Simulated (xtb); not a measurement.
# doublet [C3H8P2]+: levels of theory compared

Aim: a comparison of 3 runs (GFN2-xTB, GFN0-xTB, GFN1-xTB) of doublet [C3H8P2]+. 

The calculation is run with xtb 6.7.1.

7 further runs of the same task are left out: 7 set aside as unsound or not needed.

## (1) The structure to begin with

[C3H8P2]+: 13 atoms, total charge +1, spin state doublet. SMILES of the parent species: `C/C=P\CP`. The coordinates come from a GFN2-xTB relaxation. This is one conformer, not always the lowest. That shape belongs to the parent species and isn't relaxed for this state.

Bond lengths: C1–C2 1.490 Å, C2–P3 1.673 Å, P3–C4 1.871 Å, C4–P5 1.867 Å, C1–H6 1.093 Å, C1–H7 1.093 Å, C1–H8 1.088 Å, C2–H9 1.083 Å, C4–H10 1.092 Å, C4–H11 1.092 Å, P5–H12 1.397 Å, P5–H13 1.394 Å. Some angles: C1–C2–P3 129.1°, C2–P3–C4 102.5°, P3–C4–P5 110.2°, C1–C2–H9 116.1°, P3–C2–H9 114.8°, C2–C1–H6 111.0°, C2–C1–H7 110.7°, C2–C1–H8 110.6°, P3–C4–H10 108.5°, P3–C4–H11 110.5°.

## (2) Energy and gradient at GFN2-xTB (run 1)

Contents of struc.xyz:

```xyz
13

C     -1.80481    -0.16136     0.14872
C     -0.95686    -0.35212     1.35838
P      0.70188    -0.54002     1.46396
C      1.23551    -0.44997    -0.32730
P      1.21879     1.32220    -0.91537
H     -1.35149     0.55653    -0.53902
H     -1.92392    -1.10380    -0.39222
H     -2.79391     0.19577     0.42672
H     -1.48015    -0.39617     2.30588
H      2.24728    -0.85423    -0.40753
H      0.56638    -1.04137    -0.95650
H      2.03644     1.10059    -2.02589
H      2.30485     1.72397    -0.13983
```

Started as:

```
$ xtb struc.xyz --chrg 1 -u 1 --gfn 2 --grad > xtb.out 2> xtb.err
```

Output:

```text
* xtb version 6.7.1
[...]
          :  # basis functions                  40          :
[...]
          :  # electrons                        29          :
[...]
          :  Hamiltonian                  GFN2-xTB          :
[...]
          :  net charge                          1          :
          :  unpaired electrons                  1          :
[...]
   *** convergence criteria satisfied after 16 iterations ***
[...]
         ::                     SUMMARY                     ::
         :::::::::::::::::::::::::::::::::::::::::::::::::::::
         :: total energy             -15.005782659018 Eh    ::
         :: gradient norm              0.069804056014 Eh/a0 ::
         :: HOMO-LUMO gap              3.082228738234 eV    ::
         ::.................................................::
         :: SCC energy               -15.191534153436 Eh    ::
         :: -> isotropic ES            0.087551468742 Eh    ::
         :: -> anisotropic ES         -0.013999718970 Eh    ::
         :: -> anisotropic XC          0.011364117286 Eh    ::
         :: -> dispersion             -0.008651798338 Eh    ::
         :: repulsion energy           0.185751494418 Eh    ::
         :: add. restraining           0.000000000000 Eh    ::
         :: total charge               1.000000000021 e     ::
         :::::::::::::::::::::::::::::::::::::::::::::::::::::
[...]
        15        1.0033           -0.5677520             -15.4493 (HOMO)
        16                         -0.4544822             -12.3671 (LUMO)
[...]
          | TOTAL ENERGY              -15.005782659018 Eh   |
          | GRADIENT NORM               0.069804056014 Eh/α |
          | HOMO-LUMO GAP               3.082228738234 eV   |
           -------------------------------------------------
[...]
```

Standard error:

```text
normal termination of xtb
```

It took 0.033 s on 1 thread of Intel Xeon 6975P-C (Granite Rapids), shared host.

## (3) Energy and forces at GFN0-xTB (run 2)

Contents of coord:

```
$coord
     -3.410596606986     -0.304926207470      0.281040069254  c
     -1.808203339609     -0.665410363003      2.566966173169  c
      1.326360972352     -1.020489901820      2.766483457407  p
      2.334775524236     -0.850320064298     -0.618507360590  c
      2.303179303433      2.498595881980     -1.729798602699  p
     -2.553945960170      1.051689280138     -1.018600175696  h
     -3.635681885690     -2.085879696362     -0.741188380601  h
     -5.279724716853      0.369951683418      0.806383931900  h
     -2.797078123365     -0.748652798793      4.357481676252  h
      4.246743725349     -1.614260747439     -0.770120087569  h
      1.070303082466     -1.967904094402     -1.807523038205  h
      3.848313869233      2.079813675502     -3.828377258618  h
      4.355535258344      3.257831147071     -0.264240404006  h
$end
```

Started as:

```
$ xtb coord --gfn 0 --chrg 1 -u 1 --json --grad | tee xtb.out
```

Output:

```text
* xtb version 6.7.1
[...]
          :  # basis functions                  48          :
[...]
          :  # electrons                        29          :
[...]
 Zeroth order Hamiltonian       ...        0 min,  0.000 sec (  9.594%)
[...]
         ::                     SUMMARY                     ::
         :::::::::::::::::::::::::::::::::::::::::::::::::::::
         :: total energy             -13.834956858893 Eh    ::
         :: gradient norm              0.060957310334 Eh/a0 ::
         :: HOMO-LUMO gap              2.925474413798 eV    ::
         ::.................................................::
         :: H0 energy                -15.362890601247 Eh    ::
         :: repulsion energy           0.204074099859 Eh    ::
         :: electrostat energy         1.327557820667 Eh    ::
         :: -> Gsolv                   0.000000000000 Eh    ::
         ::    -> Gsasa                0.000000000000 Eh    ::
         ::    -> Gshift               0.000000000000 Eh    ::
         :: dispersion energy         -0.003698178172 Eh    ::
         :: short-range corr.          0.000000000000 Eh    ::
         :: add. restraining           0.000000000000 Eh    ::
         :: total charge               1.000000000000 e     ::
         :::::::::::::::::::::::::::::::::::::::::::::::::::::
[...]
        15        1.0016           -0.4081348             -11.1059 (HOMO)
        16                         -0.3006256              -8.1804 (LUMO)
[...]
          | TOTAL ENERGY              -13.834956858893 Eh   |
          | GRADIENT NORM               0.060957310334 Eh/α |
          | HOMO-LUMO GAP               2.925474413798 eV   |
           -------------------------------------------------
[...]
```

Standard error:

```text
normal termination of xtb
```

Wall time 0.034 s (1 thread of Intel Xeon 6975P-C (Granite Rapids), shared host).

## (4) Energy and forces at GFN1-xTB (run 3)

Contents of input.xyz:

```xyz
13
start
C     -1.804810    -0.161360     0.148720
C     -0.956860    -0.352120     1.358380
P      0.701880    -0.540020     1.463960
C      1.235510    -0.449970    -0.327300
P      1.218790     1.322200    -0.915370
H     -1.351490     0.556530    -0.539020
H     -1.923920    -1.103800    -0.392220
H     -2.793910     0.195770     0.426720
H     -1.480150    -0.396170     2.305880
H      2.247280    -0.854230    -0.407530
H      0.566380    -1.041370    -0.956500
H      2.036440     1.100590    -2.025890
H      2.304850     1.723970    -0.139830
```

Started as:

```
$ xtb input.xyz --grad --gfn 1 -c 1 -u 1 --parallel 1 > run.log 2> xtb.err
```

Output:

```text
* xtb version 6.7.1
[...]
          :  # basis functions                  48          :
[...]
          :  # electrons                        29          :
[...]
          :  Hamiltonian                  GFN1-xTB          :
[...]
          :  net charge                          1          :
          :  unpaired electrons                  1          :
[...]
   *** convergence criteria satisfied after 17 iterations ***
[...]
         ::                     SUMMARY                     ::
         :::::::::::::::::::::::::::::::::::::::::::::::::::::
         :: total energy             -15.351337177231 Eh    ::
         :: gradient norm              0.064713622555 Eh/a0 ::
         :: HOMO-LUMO gap              3.062108737085 eV    ::
         ::.................................................::
         :: SCC energy               -15.525297671288 Eh    ::
         :: -> electrostatic           0.105143349545 Eh    ::
         :: repulsion energy           0.179742898654 Eh    ::
         :: dispersion energy         -0.005782404598 Eh    ::
         :: halogen bond corr.         0.000000000000 Eh    ::
         :: add. restraining           0.000000000000 Eh    ::
         :: total charge               1.000000000000 e     ::
         :::::::::::::::::::::::::::::::::::::::::::::::::::::
[...]
        15        1.0011           -0.6247112             -16.9993 (HOMO)
        16                         -0.5121808             -13.9371 (LUMO)
[...]
          | TOTAL ENERGY              -15.351337177231 Eh   |
          | GRADIENT NORM               0.064713622555 Eh/α |
          | HOMO-LUMO GAP               3.062108737085 eV   |
           -------------------------------------------------
[...]
```

Standard error:

```text
normal termination of xtb
```

Wall time 0.037 s (1 thread of Intel Xeon 6975P-C (Granite Rapids), shared host).

## (5) Overview of the runs

```csv
run,level,energy (Eh),HOMO energy (eV),LUMO energy (eV),dispersion energy (kJ/mol),wall time
1,GFN2-xTB,-15.005783,-15.45,-12.37,-22.72,0.033 s
2,GFN0-xTB,-13.834957,-11.11,-8.18,-9.71,0.034 s
3,GFN1-xTB,-15.351337,-17.00,-13.94,-15.18,0.037 s
```

## (6) Outcome

| quantity | value |
| --- | --- |
| run 3: total energy | -15.35134 Eh |
| run 3: HOMO energy (partly filled) | -17.00 eV |
| run 3: LUMO energy | -13.94 eV |
| run 3: dispersion energy | -15.18 kJ/mol |
| run 3: largest force on an atom | 2.189 eV/Å |

**Reading.** Force-field and semi-empirical energies have zeros of their own, so their totals don't compare. All runs together took 0.1 s, the longest 0.037 s.
